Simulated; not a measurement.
Born–Oppenheimer molecular dynamics of H8NPSi (11 atoms, charge 0, multiplicity 1). It starts at the highest image of a converged band. Of that band: Neighbouring images differ by up to 2.1 eV, so the band resolves the path poorly. A vibrational analysis at the climbing image gives one clearly imaginary mode, 228i cm⁻¹: a first-order saddle point.

All numbers below come from an electronic-structure code, RHF/def2-SVP.

```yaml
ensemble: NVE (velocity Verlet)
time_step: 0.5 fs
steps_asked: 200
starting_velocities_drawn_for: 300 K
seed: 5883
```

First frame:

```xyz
11
Properties=species:S:1:pos:R:3
Si -0.046 -0.035 0.147
N 0.106 -0.066 2.031
H -0.782 -0.134 2.508
H 0.610 0.726 2.408
H 1.231 0.260 -0.498
H -0.839 1.234 0.097
H -0.935 -1.087 -0.343
P 1.633 -2.644 0.960
H 0.764 -3.336 0.079
H 2.546 -2.229 -0.042
H 0.656 -0.940 2.154
```

Q: What does the run give?

A: The run went to its last step.

```yaml
steps_done: 200
time_covered: 100 fs
mean_temperature_over_the_second_half: 1103 K
spread_of_the_potential_energy_over_the_second_half: 53.2 meV per atom
mean_potential_energy_of_the_second_half_above_the_start: -84.9 meV per atom
```

The conserved energy stayed within 0.1 meV per atom of its start (net change 0.031 meV per atom), so the integration is sound. The kinetic energy rose, since the run started high on the potential surface and went downhill. It ends in pieces (H3N + H5PSi), so much of that is their flight and rotation, not heat. A run of 0.1 ps of so small a system gives no equilibrium averages. The orbitals stay closed-shell, which can raise the energy where a bond breaks towards radicals; this wasn't checked here.

Q: What happens to the structure?

A: Between its relaxed ends the band would form Si1–P8, N2–H11 and break Si1–N2, P8–H11. These pairs go: Si1–P8 3.21 → 2.53 Å, N2–H11 1.04 → 1.01 Å, Si1–N2 1.89 → 3.64 Å, P8–H11 2.30 → 3.86 Å. In the last frame they stand as after the step (other bonds may differ from the relaxed reactants and products). It ends as H3N + H5PSi. Pairs count as bonded within 1.25 times the sum of covalent radii (0.12 Å more for H–H). This is one draw of velocities; another would differ in detail.

Q: How do temperature and energy run in time?

A: 
| time (fs) | T (K) | potential energy less start (eV) | conserved less start (meV/atom) |
| --- | --- | --- | --- |
| 0 | 300 | 0.000 | 0.00 |
| 8 | 223 | 0.090 | 0.04 |
| 16 | 259 | 0.048 | 0.08 |
| 24 | 297 | 0.004 | 0.09 |
| 32 | 420 | -0.139 | 0.05 |
| 40 | 506 | -0.239 | 0.02 |
| 48 | 624 | -0.376 | 0.02 |
| 56 | 622 | -0.374 | 0.05 |
| 64 | 470 | -0.197 | 0.10 |
| 72 | 816 | -0.600 | 0.07 |
| 80 | 1458 | -1.347 | 0.02 |
| 88 | 1812 | -1.759 | -0.01 |
| 96 | 1579 | -1.488 | 0.02 |

Time of the run: 4.3 min on 1 thread of Arm Neoverse V2 (shared host), peak memory 0.15 GiB.
